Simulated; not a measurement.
**Molecular dynamics of BH$_{4}$NO**

The input (input.yaml):

```yaml
crystal:
  periodic: [false, false, false]
  atoms:
    - { symbol: B, position_ang: [-0.37236, -0.319196, 0.448608] }
    - { symbol: H, position_ang: [0.899693, -0.207685, 1.105061] }
    - { symbol: O, position_ang: [1.178581, 0.207476, 0.107489] }
    - { symbol: H, position_ang: [1.64298, -0.507331, -0.343512] }
    - { symbol: "N", position_ang: [-1.14741, -0.117945, -0.667822] }
    - { symbol: H, position_ang: [-2.124862, -0.348072, -0.684328] }
    - { symbol: H, position_ang: [-0.80412, 0.340853, -1.498697] }
basis:
  gaussian: { orbitals: def2-SVP }
hamiltonian:
  xc: { name: BHLYP }
  dispersion: d4
md:
  timestep: 0.5
  n_steps: 200
  ensemble: nve
  temperature: 300.0
  initial_velocities: maxwell_boltzmann
  seed: 5581
```

Command:

```bash
$ dft run input.yaml --threads 1 --pin off --max-ram 2048MiB --backend cpu --events-out ev --progress --plain --runs-dir out
```

It starts at the highest image of a converged band. Of that band: Neighbouring images differ by up to 4.0 eV, so the band resolves the path poorly. A vibrational analysis at the climbing image gives one clearly imaginary mode, 1335i cm⁻¹: a first-order saddle point.

Output, in part (step lines, the closing report, with atoms numbered from 0):

```
md step     0: t =     0.00 fs  T =   300.0 K  F+E_penalty+E_count = -4270.64830158 eV  E_kin = 0.193890 eV  conserved = -4270.45441158 eV  (25 SCF iters)
[... lines left out ...]
Total energy: -4272.92492984 eV, -157.0270948790 hartree
Atom 0 at    -0.119923     0.010275     0.472341 Å, force    -5.528071    -1.659256    -3.727361 eV/Å
Atom 1 at    -1.111680    -0.186565     1.281559 Å, force     3.033698     0.569501     1.403936 eV/Å
Atom 2 at     1.182452     0.121943     0.026534 Å, force    -0.495168    -1.120849     1.534367 eV/Å
Atom 3 at     1.730527    -0.651068     0.276376 Å, force    -0.574831     1.177822    -0.081027 eV/Å
Atom 4 at    -1.185331    -0.251027    -0.634820 Å, force     1.621662     1.163934    -0.020280 eV/Å
Atom 5 at    -2.181792    -0.172065    -0.819147 Å, force    -0.445203    -0.204772     2.676748 eV/Å
Atom 6 at    -1.065035    -0.038992    -1.588454 Å, force     2.387912     0.073620    -1.786383 eV/Å
Dipole moment:     0.028208    -0.143325    -0.073824 e Å
```

The steps, from the saved trajectory:

| time (fs) | T (K) | potential energy less start (eV) | conserved less start (meV/atom) |
| --- | --- | --- | --- |
| 0.0 | 300 | 0.000 | 0.00 |
| 3.0 | 182 | 0.077 | 0.08 |
| 6.0 | 126 | 0.113 | 0.10 |
| 9.0 | 293 | 0.005 | 0.11 |
| 12.0 | 984 | -0.439 | 0.45 |
| 15.0 | 3876 | -2.312 | -0.15 |
| 18.0 | 6243 | -3.850 | -1.25 |
| 21.0 | 4307 | -2.591 | -0.22 |
| 24.0 | 1997 | -1.095 | 0.24 |
| 27.0 | 1656 | -0.877 | -0.08 |
| 30.0 | 2123 | -1.178 | 0.10 |
| 33.0 | 3958 | -2.374 | -1.33 |
| 36.0 | 5889 | -3.627 | -2.13 |
| 39.0 | 4677 | -2.829 | -0.02 |
| 42.0 | 2826 | -1.633 | 0.01 |
| 45.0 | 2147 | -1.193 | 0.05 |
| 48.0 | 2976 | -1.731 | -0.25 |
| 51.0 | 2839 | -1.625 | 2.30 |
| 54.0 | 5925 | -3.646 | -1.54 |
| 57.0 | 3832 | -2.283 | 0.00 |
| 60.0 | 2598 | -1.485 | 0.01 |
| 63.0 | 3430 | -2.025 | -0.23 |
| 66.0 | 3013 | -1.763 | -1.45 |
| 69.0 | 4705 | -2.866 | -2.64 |
| 72.0 | 4077 | -2.445 | -0.52 |
| 75.0 | 2341 | -1.315 | 0.48 |
| 78.0 | 4351 | -2.622 | -0.58 |
| 81.0 | 5962 | -3.670 | -1.46 |
| 84.0 | 2979 | -1.728 | 0.40 |
| 87.0 | 2669 | -1.534 | -0.48 |
| 90.0 | 3770 | -2.245 | -0.34 |
| 93.0 | 4418 | -2.665 | -0.51 |
| 96.0 | 4337 | -2.612 | -0.43 |
| 99.0 | 3947 | -2.359 | -0.30 |

All steps were run. Fragments with unpaired electrons part while the orbitals are held closed-shell, so from then on the energies and the motion are artefacts of the method.

Between its relaxed ends the band would form H2–O3 and break B1–H2, B1–O3. These pairs go: H2–O3 1.12 → 2.63 Å, B1–H2 1.44 → 1.30 Å, B1–O3 1.67 → 1.38 Å. In the last frame they stand as before the step (other bonds may differ from the relaxed reactants and products). These pairs come and go: their bonding changes 13 times, last at 98 of 100 fs, so the outcome isn't settled. It ends as one piece, BH4NO. Pairs count as bonded within 1.25 times the sum of covalent radii (0.12 Å more for H–H).

Last frame:

```xyz
7
Properties=species:S:1:pos:R:3
B -0.120 0.010 0.472
H -1.112 -0.187 1.282
O 1.183 0.122 0.026
H 1.730 -0.651 0.276
N -1.185 -0.251 -0.635
H -2.182 -0.172 -0.819
H -1.065 -0.039 -1.589
```

Time of the run: 4.4 min on 1 thread of Arm Neoverse V1, on a shared host, peak memory 0.1 GiB.
